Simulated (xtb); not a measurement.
xtb input:

```bash
xtb mol.xyz --gfn 1 --opt tight --chrg 0 --uhf 0
```
mol.xyz:
```
6

N     -1.06982458     0.19432482     0.10751560
C      0.27236484     0.31364904    -0.04785169
O      1.05073958    -0.61125119    -0.08188812
H     -1.47667231    -0.72197082     0.20424856
H     -1.66665177     1.00198023     0.12805939
H      0.59199050     1.36783209    -0.14270206
```

### Question
Predict the final energy.

### Answer
-11.63176 Eh (GFN1-xTB).
